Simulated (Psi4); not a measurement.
**M06-2X/def2-SVP (sweep point 1) run of AlH (SMILES [AlH])**

Aim: the vertical ionisation energy of AlH at M06-2X/def2-SVP (sweep point 1), from 2 runs. 

The results are computed with Psi4 1.11.

### Step 1. The structure to begin with

AlH has 2 atoms, charge 0, and is taken as a singlet. As SMILES, `[AlH]`. The shape comes from GFN2-xTB, which is rough for such elements, and wasn't checked as a minimum.

Bond lengths: Al1–H2 1.613 Å.

### Step 2. A single-point energy at M06-2X/def2-SVP (sweep point 1)

File calc.py:

```python
import psi4

psi4.set_memory('1600 MB')
psi4.set_num_threads(1)
psi4.set_output_file('psi4.out', False)

geom = psi4.geometry("""
Al     0.000000     0.000000     0.000000
H      0.000000     0.000000     1.613470
symmetry c1
""")

psi4.set_options(dict(basis='def2-SVP', puream=True, scf_type='pk', dft_radial_points=99, dft_spherical_points=590))

e_tot, wfn = psi4.energy('m06-2x', molecule=geom, return_wfn=True)
print('E =', round(e_tot, 9))
for k, v in sorted(psi4.core.scalar_variables().items()):
    print(f'{k:45s} {v:18.10f}')
```

Run with:

```console
$ python calc.py
```

psi4.out, cut to the lines that bear on the results:

```text
[...]
  Running in c1 symmetry.
[...]
  Nuclear repulsion =    4.263670064339592
[...]
  Multiplicity = 1
[...]
  Nalpha       = 7
  Nbeta        = 7
[...]
    Number of basis functions: 23
[...]
   @RKS iter   1:  -242.86758063165905   -4.09747e-01   4.38273e-03 DIIS/ADIIS
[...]
   @RKS iter   6:  -242.87609451362354   -6.67777e-09   2.79811e-07 DIIS
[...]
    Orbital Energies [Eh]
    ---------------------
    Doubly Occupied:
       1A    -56.856556     2A     -4.381284     3A     -2.882718
       4A     -2.882718     5A     -2.877847     6A     -0.420711
       7A     -0.242596
[...]
  @RKS Final Energy:  -242.87609451362354
   => Energetics <=
    Nuclear Repulsion Energy =              4.2636700643395917
    One-Electron Energy =                -345.8742683253329915
    Two-Electron Energy =                 107.7230881766412836
    DFT Exchange-Correlation Energy =      -8.9885844292714143
    Empirical Dispersion Energy =           0.0000000000000000
    VV10 Nonlocal Energy =                  0.0000000000000000
    Total Energy =                       -242.8760945136235421
[...]
 Multipole Moments:
 ------------------------------------------------------------------------------------
     Multipole            Electronic (a.u.)      Nuclear  (a.u.)        Total (a.u.)
 ------------------------------------------------------------------------------------
 L = 1.  Multiply by 2.5417464519 to convert [e a0] to [Debye]
 Dipole X            :          0.0000000            0.0000000            0.0000000
 Dipole Y            :          0.0000000            0.0000000            0.0000000
 Dipole Z            :         -1.4758358            1.5119950            0.0361592
 Magnitude           :                                                    0.0361592
[...]
```

The script printed:

```text
E = -242.876094514
CURRENT ENERGY                                   -242.8760945136
CURRENT REFERENCE ENERGY                         -242.8760945136
DD SOLVATION ENERGY                                 0.0000000000
DFT FUNCTIONAL TOTAL ENERGY                      -242.8760945136
DFT TOTAL ENERGY                                 -242.8760945136
DFT VV10 ENERGY                                     0.0000000000
DFT XC ENERGY                                      -8.9885844293
GRID ELECTRONS ALPHA                                6.9999999946
GRID ELECTRONS BETA                                 6.9999999946
GRID ELECTRONS TOTAL                               13.9999999893
NUCLEAR REPULSION ENERGY                            4.2636700643
ONE-ELECTRON ENERGY                              -345.8742683253
PCM POLARIZATION ENERGY                             0.0000000000
PE ENERGY                                           0.0000000000
SCF ITERATION ENERGY                             -242.8760945136
SCF ITERATIONS                                      6.0000000000
SCF TOTAL ENERGY                                 -242.8760945136
TWO-ELECTRON ENERGY                               107.7230881766
XC GRID RADIAL POINTS                              99.0000000000
XC GRID SPHERICAL POINTS                          590.0000000000
XC GRID TOTAL POINTS                           110805.0000000000
```

Run time: 4.2 s. Hardware: 1 thread of Intel Xeon Platinum 8488C (Sapphire Rapids), shared host; peak memory 0.38 GiB.

### Step 3. The doublet cation

File job.py:

```python
import psi4

psi4.set_memory('1600 MB')
psi4.set_num_threads(1)
psi4.set_output_file('output.dat', False)

mol = psi4.geometry("""
1 2
Al     0.000000     0.000000     0.000000
H      0.000000     0.000000     1.613470
symmetry c1
""")

psi4.set_options({
    'basis': 'def2-SVP',
    'reference': 'uks',
    'puream': True,
    'scf_type': 'pk',
    'dft_radial_points': 99,
    'dft_spherical_points': 590,
    'maxiter': 150,
})

e, wfn = psi4.energy('m06-2x', molecule=mol, return_wfn=True)
print('E =', round(e, 9))
for k, v in sorted(psi4.core.scalar_variables().items()):
    print(f'{k:45s} {v:18.10f}')
```

Run with:

```console
$ python job.py
```

output.dat, cut to the lines that bear on the results:

```text
[...]
  Running in c1 symmetry.
[...]
  Nuclear repulsion =    4.263670064339592
[...]
  Multiplicity = 2
[...]
  Nalpha       = 7
  Nbeta        = 6
[...]
    Number of basis functions: 23
[...]
   @UKS iter   1:  -242.55635084418290   -9.85167e-02   4.96333e-03 ADIIS/DIIS
[...]
   @UKS iter   8:  -242.57824699213526   -2.56109e-08   3.30090e-07 DIIS
[...]
   @S^2 Observed:                7.582871035E-01
[...]
    Orbital Energies [Eh]
    ---------------------
    Alpha Occupied:
       1A    -57.195427     2A     -4.713815     3A     -3.213838
       4A     -3.213838     5A     -3.212618     6A     -0.720013
       7A     -0.551707
    Alpha Virtual:
       8A     -0.283842     9A     -0.283842    10A     -0.140965
      11A     -0.073735    12A      0.088712    13A      0.108143
      14A      0.108143    15A      0.162251    16A      0.162251
      17A      0.170992    18A      0.170992    19A      0.273580
      20A      0.528118    21A      1.305288    22A      1.305288
      23A      1.728216
[...]
  @UKS Final Energy:  -242.57824699213526
   => Energetics <=
    Nuclear Repulsion Energy =              4.2636700643395917
    One-Electron Energy =                -341.4431635940570686
    Two-Electron Energy =                 103.4637266546345842
    DFT Exchange-Correlation Energy =      -8.8624801170523710
    Empirical Dispersion Energy =           0.0000000000000000
    VV10 Nonlocal Energy =                  0.0000000000000000
    Total Energy =                       -242.5782469921352913
[...]
 Multipole Moments:
 ------------------------------------------------------------------------------------
     Multipole            Electronic (a.u.)      Nuclear  (a.u.)        Total (a.u.)
 ------------------------------------------------------------------------------------
 L = 1.  Multiply by 2.5417464519 to convert [e a0] to [Debye]
 Dipole X            :          0.0000000            0.0000000            0.0000000
 Dipole Y            :          0.0000000            0.0000000            0.0000000
 Dipole Z            :         -1.7199886            1.5119950           -0.2079936
 Magnitude           :                                                    0.2079936
[...]
```

Standard output:

```text
E = -242.578246992
CURRENT ENERGY                                   -242.5782469921
CURRENT REFERENCE ENERGY                         -242.5782469921
DD SOLVATION ENERGY                                 0.0000000000
DFT FUNCTIONAL TOTAL ENERGY                      -242.5782469921
DFT TOTAL ENERGY                                 -242.5782469921
DFT VV10 ENERGY                                     0.0000000000
DFT XC ENERGY                                      -8.8624801171
GRID ELECTRONS ALPHA                                6.9999999930
GRID ELECTRONS BETA                                 5.9999999970
GRID ELECTRONS TOTAL                               12.9999999901
NUCLEAR REPULSION ENERGY                            4.2636700643
ONE-ELECTRON ENERGY                              -341.4431635941
PCM POLARIZATION ENERGY                             0.0000000000
PE ENERGY                                           0.0000000000
SCF ITERATION ENERGY                             -242.5782469921
SCF ITERATIONS                                      8.0000000000
SCF TOTAL ENERGY                                 -242.5782469921
TWO-ELECTRON ENERGY                               103.4637266546
XC GRID RADIAL POINTS                              99.0000000000
XC GRID SPHERICAL POINTS                          590.0000000000
XC GRID TOTAL POINTS                           110805.0000000000
```

Wall time 5.1 s (1 thread of Intel Xeon Platinum 8488C (Sapphire Rapids), shared host); peak memory 0.39 GiB.

### Step 4. What came out

At M06-2X/def2-SVP (sweep point 1):

| quantity | value |
| --- | --- |
| singlet AlH: total energy | -242.87609 Eh |
| singlet AlH: dipole moment | 0.09 D |
| singlet AlH: HOMO energy | -6.60 eV |
| singlet AlH: LUMO energy | -0.95 eV |
| singlet AlH: HOMO–LUMO gap | 5.65 eV |
| doublet cation: total energy | -242.57825 Eh |
| doublet cation: HOMO energy (highest over α and β) | -15.01 eV |
| doublet cation: LUMO energy (lowest over α and β) | -9.78 eV |
| doublet cation: ⟨S²⟩ | 0.758 |
| vertical ionisation energy (to the doublet cation) | 8.105 eV |

Removing an electron at fixed nuclei costs 8.10 eV (187 kcal/mol). −ε(HOMO) before ionisation, 6.60 eV, is 1.50 eV below this ionisation energy.
